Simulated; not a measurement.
Stretching the Li1–H2 bond in LiH (multiplicity 1 held). Energies count from the point at 1.591 Å.


Signs of static correlation in cc-pVTZ, with CASSCF(2,2), from runs.

| R (Å) | T1 of restricted CCSD | ⟨S²⟩ of UHF | largest double amplitude of restricted CCSD | weight of the CASSCF reference in MRCISD | CASSCF natural occupations |
|---|---|---|---|---|---|
| 1.273 | 0.008 | 0.000 | 0.028 | 0.986 | 1.97 0.03 |
| 1.432 | 0.009 | 0.000 | 0.033 | 0.986 | 1.96 0.04 |
| 1.591 | 0.010 | 0.000 | 0.041 | 0.986 | 1.96 0.04 |
| 1.750 | 0.013 | 0.000 | 0.048 | 0.986 | 1.95 0.05 |
| 1.909 | 0.016 | 0.000 | 0.050 | 0.986 | 1.94 0.06 |
| 2.147 | 0.024 | 0.000 | 0.050 | 0.988 | 1.92 0.08 |
| 2.386 | 0.036 | 0.274 | 0.047 | 0.989 | 1.89 0.11 |
| 2.784 | 0.068 | 0.724 | (withheld) | 0.992 | 1.82 0.18 |
| 3.181 | 0.124 | 0.884 | (withheld) | 0.995 | 1.69 0.31 |
| 3.659 | 0.226 | 0.956 | 0.344 | 0.998 | 1.49 0.51 |
| 4.295 | 0.366 | 0.988 | 0.718 | 0.999 | 1.27 0.73 |
| 5.090 | 0.457 | 0.998 | 1.103 | 1.000 | 1.12 0.88 |
| 6.363 | 0.465 | 1.000 | 1.319 | 1.000 | 1.03 0.97 |

### Question
Some entries are withheld; supply them.

### Answer

- 2.784, largest double amplitude of restricted CCSD: 0.083
- 3.181, largest double amplitude of restricted CCSD: 0.160

Doubts at one or more of the structures used: a restricted determinant that unrestricted orbitals would lower (R-CCSD(T)/cc-pVTZ); T1 above 0.05 (R-CCSD(T)/cc-pVTZ, U-CCSD(T)/cc-pVTZ); other coupled-cluster roots lie near (R-CCSD(T)/cc-pVTZ, U-CCSD(T)/cc-pVTZ); a spin-contaminated determinant (U-CCSD(T)/cc-pVTZ).
